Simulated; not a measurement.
A first try at a relaxed scan of one distance of B2ClH3, SMILES BBCl, using the Python package of the program (0.2.0).

The script, `run_relaxed_scan.py`:
```python
"""Relaxed scan of one distance in B2ClH3."""

import dft as az
import numpy as np

params = {
    "basis_set": "def2-SVP",
    "xc": "pbe",
    "dispersion": "d3bj",
}


def main() -> None:
    b2clh3 = (
        az.Crystal.molecule()
        .atom("B", (-0.2601, -0.0028, -0.8262))
        .atom("B", (0.4093, -0.0803, 0.6472))
        .atom("Cl", (-0.6252, 0.1162, 2.1668))
        .atom("H", (0.4116, -0.0705, -1.8225))
        .atom("H", (-1.4663, 0.2434, -0.9358))
        .atom("H", (1.5727, -0.2701, 0.7244))
    )

    model = (
        b2clh3.calculation()
        .basis(gaussian=params["basis_set"])
        .functional(params["xc"], dispersion=params["dispersion"])
        .hubbard("B", "p", u_eff=4.0)
    )
    symbols = [site.symbol for site in b2clh3.cartesian_sites]
    pairs = [(0, 1), (0, 3), (0, 4), (1, 2), (1, 5)]
    print("held (A)   E (eV)        ", "  ".join(f"{symbols[i]}{i}-{symbols[j]}{j}" for i, j in pairs))
    for length in [1.49, 1.62, 1.75, 1.94, 2.19]:
        rep = model.relax(constraints=[az.DistanceConstraint((0, 1), at=length)], force_tolerance=0.02, max_steps=60).run(threads=1).report
        xyz = np.array(rep["positions_ang"])
        print(f"{length:6.2f} {rep['free_energy_ev']:14.5f}  ", "  ".join(f"{np.linalg.norm(xyz[i] - xyz[j]):.3f}" for i, j in pairs))


if __name__ == "__main__":
    main()
```

`python run_relaxed_scan.py` gives:
```text
held (A)   E (eV)         B0-B1  B0-H3  B0-H4  B1-Cl2  B1-H5
Traceback (most recent call last):
  File "run_relaxed_scan.py", line 40, in <module>
    main()
    ~~~~^^
  File "run_relaxed_scan.py", line 34, in main
    rep = model.relax(constraints=[az.DistanceConstraint((0, 1), at=length)], force_tolerance=0.02, max_steps=60).run(threads=1).report
          ~~~~~~~~~~~~~~~~~~~~~~~~~~~~~~~~~~~~~~~~~~~~~~~~~~~~~~~~~~~~~~~~~~~~~~~~~~~~~~~~~~~~~~~~~~~~~~~~~~~~~~~~~~~^^^^^^^^^^^
  ...
dft.RefusalError: invalid value for `basis.gaussian`: such a run doesn't read hamiltonian.hubbard; remove what it names
```
(Library frames cut from the traceback.)

Find the fault and give the corrected script.

The fault: a Hubbard U isn't read in a Gaussian basis. The correction:

The script, `run_relaxed_scan.py`:
```python
"""Relaxed scan of one distance in B2ClH3."""

import dft as az
import numpy as np

params = {
    "basis_set": "def2-SVP",
    "xc": "pbe",
    "dispersion": "d3bj",
}


def main() -> None:
    b2clh3 = (
        az.Crystal.molecule()
        .atom("B", (-0.2601, -0.0028, -0.8262))
        .atom("B", (0.4093, -0.0803, 0.6472))
        .atom("Cl", (-0.6252, 0.1162, 2.1668))
        .atom("H", (0.4116, -0.0705, -1.8225))
        .atom("H", (-1.4663, 0.2434, -0.9358))
        .atom("H", (1.5727, -0.2701, 0.7244))
    )

    model = (
        b2clh3.calculation()
        .basis(gaussian=params["basis_set"])
        .functional(params["xc"], dispersion=params["dispersion"])
    )
    symbols = [site.symbol for site in b2clh3.cartesian_sites]
    pairs = [(0, 1), (0, 3), (0, 4), (1, 2), (1, 5)]
    print("held (A)   E (eV)        ", "  ".join(f"{symbols[i]}{i}-{symbols[j]}{j}" for i, j in pairs))
    for length in [1.49, 1.62, 1.75, 1.94, 2.19]:
        rep = model.relax(constraints=[az.DistanceConstraint((0, 1), at=length)], force_tolerance=0.02, max_steps=60).run(threads=1).report
        xyz = np.array(rep["positions_ang"])
        print(f"{length:6.2f} {rep['free_energy_ev']:14.5f}  ", "  ".join(f"{np.linalg.norm(xyz[i] - xyz[j]):.3f}" for i, j in pairs))


if __name__ == "__main__":
    main()
```

With that change:

```console
$ python run_relaxed_scan.py
held (A)   E (eV)         B0-B1  B0-H3  B0-H4  B1-Cl2  B1-H5
DeckWarning: relax.constraints: the input's atoms, or those drawn, lie off the distances that are held; a relaxation that starts there is brought onto them ahead of its first SCF, by positions alone, [...]
  1.49   -13910.56863   1.490  1.219  1.219  1.783  1.215
  1.62   -13910.91033   1.620  1.220  1.220  1.772  1.218
  1.75   -13910.86816   1.750  1.219  1.219  1.765  1.217
  1.94   -13910.45940   1.940  1.218  1.218  1.757  1.217
  2.19   -13909.70311   2.190  1.217  1.217  1.748  1.216
```
(Warnings from the package without file and line, shortened, repeats left out.)

Caveats:
- Total energies depend on the basis set; only differences at equal settings carry meaning.
- The energies are electronic: no zero-point or thermal terms, and the basis set is short of its limit.
- Timing: 75 s on 1 thread of Arm Neoverse V1, on a shared host, peak memory 0.16 GiB.
